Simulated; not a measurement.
Reactions of C3H4O, SMILES `OC1C=C1`.

Program: an electronic-structure code. Geometries: PBE0-D4/def2-TZVP. ΔE: electronic, gas phase. CCSD(T)/CBS adds triple-zeta CCSD(T) − MP2 to the extrapolated MP2 energy (def2 sets, frozen cores). This one scheme is used for every species, atoms too. Functionals use def2-TZVPP. B3LYP here is the variant with VWN-RPA as its local correlation; programs differ in this. No spin–orbit coupling; open shells (•) take unrestricted orbitals. Spin–orbit coupling would lower the free atoms: a little for C, O. One conformer a species, not always the lowest.

```
                          reaction  B3LYP-D4 (kJ/mol)  revPBE-D4 (kJ/mol)
      `OC1C=C1` → 3 C• + 4 H• + O•               3280                3311
`OC1C=C1` → `[CH]1C=C1`• + `[OH]`•                414                 422
`OC1C=C1` + HCl → `ClC1C=C1` + H₂O                -22                 -25
 `OC1C=C1` + H–F → `FC1C=C1` + H₂O                -17                 -13
```

Task: Give the CCSD(T)/CBS values in the same order. (An estimate is asked.)

Result: Computed: 3280, 437, -25, -11 kJ/mol.

Largest T1 diagnostic: 0.012, for `[CH]1C=C1`•.

Wall times of runs on species here (2 to 8 atoms): revPBE-D4/def2-TZVPP single point (8 runs), 0.15 to 1.7 s each; PBE0-D4/def2-TZVP vibrational analysis (8 runs), 0.8 s to 1.7 min each. They ran on 2 to 4 threads of various AMD EPYC, Arm Neoverse and Intel Xeon processors (where recorded). Some hosts were shared with other jobs. The program was a development build.
